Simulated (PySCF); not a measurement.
A GIAO shielding run with PySCF 2.14 (density fitting, non-relativistic, gas phase) on `CC[C@H](C)Cl`, C₄H₉Cl:

```
$ OMP_NUM_THREADS=2 python probes_run.py task.json out

{"job": {"kind": "nmr", "xc": "PBE0", "basis": "pcSseg-2"}, "charge": 0, "multiplicity": 1}
C      1.812970    -0.295039     0.650474
C      0.556797    -0.498595    -0.174318
C     -0.568243     0.464857     0.146486
C     -1.844552     0.155233    -0.599029
Cl    -0.063625     2.154626    -0.236408
H      2.574420    -1.032026     0.388226
H      1.602647    -0.397910     1.718647
H      2.232316     0.698844     0.486519
H      0.162761    -1.508155    -0.006055
H      0.783012    -0.426484    -1.242982
H     -0.750415     0.476818     1.223583
H     -2.189344    -0.848528    -0.334384
H     -1.677981     0.189202    -1.677443
H     -2.630723     0.867997    -0.349410
```

Hardware: 2 threads of an Intel Xeon, shared host. The job also computes population analyses, field gradients.

(1) How large is the calculation?

(2) How long does it take, and how much memory does it need?

Answers

(1) 50 electrons, 313 basis functions and 839 auxiliary functions.

(2) 93 s of wall time, with 13 SCF cycles and 5 response iterations; peak memory 2 GiB. Times on a shared host scatter by some tens of per cent.
